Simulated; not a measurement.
Input file:

```yaml
crystal:
  periodic: [false, false, false]
  atoms:
    - {symbol: Al, position_ang: [0.000000, 0.000000, 0.349567]}
    - {symbol: Ga, position_ang: [0.000000, 0.000000, -2.320933]}
    - {symbol: H, position_ang: [0.000000, 0.000000, 1.971367]}
basis:
  gaussian: {orbitals: 6-31G}
magnetization: {spin_polarized: false, initial_magnetization: 1}
correlation: {active_space: {window: {electrons: 3, orbitals: 3}, states: [{multiplicity: 2, irrep: Sigma, weights: [1]}]}}
```

```sh
$ dft run in.yaml --threads 1 --pin off --events-out ev --progress --plain --max-ram 2393MiB
```

Task: What does the program do with this input?

Result: Stopped by an error. The input was made wrong on purpose (irrep not in the group), so the run isn't a sound calculation of what was asked.
```
720 factors; integrals over basis functions are off by at most 8.6e-8 eV
mean field evaluation 1: about -58921.3301 eV, gradient 6.4e0 eV
mean field evaluation 2: about -58921.3485 eV, gradient 6.5e0 eV
mean field evaluation 4: about -58921.7760 eV, gradient 1.3e0 eV
mean field evaluation 8: about -58921.7996 eV, gradient 1.9e-1 eV
mean field evaluation 16: about -58921.6354 eV, gradient 2.8e0 eV
mean field evaluation 32: about -58921.5894 eV, gradient 2.2e0 eV
mean field -58921.80195278 eV, -2165.3362831330 hartree, gradient 1.1e-6 eV, S^2 0.750000; 4 other end points of the search recorded, 0 dependent functions left out
reference -58921.80195278 eV, -2165.3362831330 hartree; 23, 22 occupied and 21, 22 virtual orbitals, 720 factors
Error: the irrep Sigma is not accepted for these orbitals, which take A1, B1, B2, A2, or 1 to 4
```

The calculation behind this (3 atoms in its input) lasted 1.1 s of wall time on one thread of Intel Xeon 6975P-C. The host was shared, and the program was a development build.
